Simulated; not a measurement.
Abridged output of a molecular run:

```
Functional definition: HF
1027 factors; integrals over basis functions are off by at most 6.2e-4 eV
mean field evaluation 1: about -9148.8163 eV, gradient 3.0e1 eV
mean field evaluation 2: about -9148.9572 eV, gradient 3.0e1 eV
mean field evaluation 4: about -9150.9346 eV, gradient 3.0e0 eV
mean field evaluation 8: about -9150.9813 eV, gradient 3.8e-1 eV
mean field -9150.98225840 eV, -336.2923952376 hartree, gradient 1.4e-6 eV, S^2 0.000000; 0 other end points of the search recorded, 0 dependent functions left out
4 core orbitals not correlated: weight in the atoms' cores, before any rotation towards them, 1.000 or more for the frozen orbitals, at most 0.000 for the correlated occupied ones
reference -9150.98225840 eV, -336.2923952376 hartree; 13, 13 occupied and 140, 140 virtual orbitals, 1027 factors
second order -25.22156504 eV of doubles, -0.00000000 eV of singles
cycle   1  -24.62603514 eV  change    6.0e-1 eV  update   1.1e-1
cycle   2  -25.18921220 eV  change   -5.6e-1 eV  update   3.5e-2
cycle   3  -25.32515327 eV  change   -1.4e-1 eV  update   1.8e-2
cycle   4  -25.30167335 eV  change    2.3e-2 eV  update   4.9e-3
cycle   5  -25.29640805 eV  change    5.3e-3 eV  update   2.7e-3
cycle   6  -25.29916015 eV  change   -2.8e-3 eV  update   9.1e-4
cycle   7  -25.29926906 eV  change   -1.1e-4 eV  update   4.0e-4
cycle   8  -25.29891992 eV  change    3.5e-4 eV  update   1.3e-4
cycle   9  -25.29892800 eV  change   -8.1e-6 eV  update   5.6e-5
cycle  10  -25.29900217 eV  change   -7.4e-5 eV  update   2.1e-5
cycle  11  -25.29895528 eV  change    4.7e-5 eV  update   7.5e-6
cycle  12  -25.29896155 eV  change   -6.3e-6 eV  update   3.5e-6
perturbative correction -0.88183075 eV, -0.0324066825 hartree
Total energy: -9177.16305070 eV, -337.2545216088 hartree
```

Its atoms:

Cartesian coordinates in Å:
```
F 0.042 -0.430 -1.191
C 0.232 -0.382 0.215
F -1.093 -0.092 0.634
F 0.818 0.905 0.342
```

Question: Which basis set was used?
A. cc-pV(Q+d)Z
B. def2-SVP
C. def2-TZVPPD
D. cc-pV(T+d)Z

Answer: C. It gives 157 functions.

Question: Write the keys of the input that set method, charge and spin (a neutral closed shell needs none for the last two).

Answer: 
```yaml
total_charge: -1
correlation: {method: ccsd_t}
```

Wall-clock time of a run on this molecule (4 atoms): CCSD(T)/def2-TZVPPD single point, 35 s. It ran on 2 threads (processor not recorded). The program was a development build.
